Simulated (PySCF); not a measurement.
## Gas-phase XPS of 1,3-dithiolane, computed

Compound: 1,3-dithiolane, C3H6S2.
Structure used (PBE0-D3(BJ)/def2-SVP), in Å, numbered top down from 1:
```xyz
11
C3H6S2 angstrom
C     -0.7188    0.8302   -0.4509
C     -1.0901   -0.3857    0.3722
S      0.2347   -1.6109    0.1646
C      1.6107   -0.4099    0.0813
S      0.9704    1.2939    0.0177
H     -0.7811    0.6134   -1.5287
H     -1.3631    1.6940   -0.2238
H     -1.2107   -0.1199    1.4336
H     -2.0195   -0.8566    0.0145
H      2.2064   -0.6455   -0.8131
H      2.2529   -0.4870    0.9707
```

The calculation used delta-SCF UKS SCAN, pcX-2 on the ionised atom, pcseg-1 elsewhere, spin-free X2C in PySCF 2.14.0. Vertical ΔSCF values, vacuum level as zero.

Task: What binding energy does each computed site have?

Result: 
```json
{"atom(s)": "S3/S5", "environment": "sulfide sulfur", "level": "S 1s", "binding energy (eV)": "2477.03", "above the level's lowest (eV)": "0.00", "count": "2"}
{"atom(s)": "C4", "environment": "sp3 carbon bound to sulfur", "level": "C 1s", "binding energy (eV)": "291.71", "above the level's lowest (eV)": "+0.14", "count": "1"}
{"atom(s)": "C1/C2", "environment": "sp3 carbon bound to sulfur", "level": "C 1s", "binding energy (eV)": "291.57", "above the level's lowest (eV)": "0.00", "count": "2"}
```

The 2 C 1s values lie within 0.14 eV of each other; Gaussian lines of 0.5 eV full width would blend them into one maximum.

Task: Express the binding energy of S 1s of S3/S5 in atomic units and per mole.

Result: 2477.03 eV = 91.0292 Eh = 238997 kJ/mol.

Task: Which effective nuclear charge Zeff reproduces each element's mean 1s value in the hydrogen-like formula E = 13.606 eV × Zeff²?

Result: C (Z = 6): mean 291.6 eV, Zeff = 4.63, Z − Zeff = 1.37; S (Z = 16): mean 2477.0 eV, Zeff = 13.49, Z − Zeff = 2.51. Means run over the listed sites, weighted by atom count.

Topologically equivalent atoms share the value of their first member; where this conformer doesn't relate them by symmetry, their own values could differ. Not every level is listed. The structure is a single PBE0-D3(BJ)/def2-SVP conformer in the gas phase; no vibrational or solvent corrections.

The PySCF run behind this (11 atoms in its input) took 25 s on one thread of Arm Neoverse V2, with a peak memory of 0.59 GiB. The host was shared with other jobs.
